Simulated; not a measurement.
Results of r²SCAN (PAW) for zinc-blende AlAs.

A relaxed, unreconstructed slab of the (110) face has 16 atoms, two equal faces of 22.796 Å² each and an energy of -43247.5100 eV. A bulk cell of 4 atoms with the same orientation and in-plane k mesh has -10812.4877 eV. Energies are extrapolated to zero smearing.

Numerical settings: plane-wave cutoff 500 eV, 6×8×1 k mesh (along the axes of the cell as run), gaussian smearing 0.02 eV, scalar-relativistic PAW data made under PBE.

Worked out: γ = (E_slab − N E_bulk per atom)/2A = [-43247.5100 − 16 × (-10812.4877/4)]/(2 × 22.796) = 0.0535 eV/Å². With 16.022 J/m² per eV/Å² this is 0.86 J/m², or 1.22 eV per surface cell and face.
